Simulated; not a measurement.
Input for the program: U-PBE/cc-pVTZ on C2H4 (SMILES C=C), a point of a bond scan (R = 2.318 Å).

Input:
```yaml
crystal:
  periodic: [false, false, false]
  atoms:
    - {symbol: C, position_ang: [-0.66203009, -0.00497945, -0.01848744]}
    - {symbol: C, position_ang: [1.65507523, 0.01244862, 0.04621860]}
    - {symbol: H, position_ang: [-1.23918624, 0.91176517, -0.00780313]}
    - {symbol: H, position_ang: [-1.22384631, -0.93029085, -0.06097800]}
    - {symbol: H, position_ang: [2.23223138, -0.90429600, 0.03553429]}
    - {symbol: H, position_ang: [2.21689144, 0.93776002, 0.08870916]}
basis:
  gaussian:
    orbitals: cc-pVTZ
hamiltonian:
  xc: {name: PBE}
magnetization: {spin_polarized: true, initial_magnetization: 0}
```

It printed:

```
WARN dft: RAYON_NUM_THREADS=1 ignored (pool sized by the plan → 1); use --threads N
Functional definition: PBE
integrals: 0.02 GiB planned
568 factors; their error is unknown
mean field: 0.30 GiB planned
mean field evaluation 1: about -2125.7306 eV, gradient 2.6e1 eV
mean field evaluation 2: about -2124.4794 eV, gradient 3.0e1 eV
mean field evaluation 4: about -2129.3530 eV, gradient 5.1e-1 eV
mean field evaluation 8: about -2129.3368 eV, gradient 1.1e0 eV
mean field evaluation 16: about -2129.8408 eV, gradient 1.1e0 eV
mean field evaluation 32: about -2129.8580 eV, gradient 6.3e-3 eV
mean field -2129.85795902 eV, -78.2708363243 hartree, gradient 1.9e-5 eV, S^2 0.915820; 4 other end points of the search recorded, 0 dependent functions left out
reference -2129.85798809 eV, -78.2708373929 hartree; 8, 8 occupied and 108, 108 virtual orbitals, 568 factors
Total energy: -2129.85798809 eV, -78.2708373929 hartree
```

The run converged. Its determinant has ⟨S²⟩ = 0.92, a mixture of spin states.

Cost: about 6 core-seconds (a rough figure).
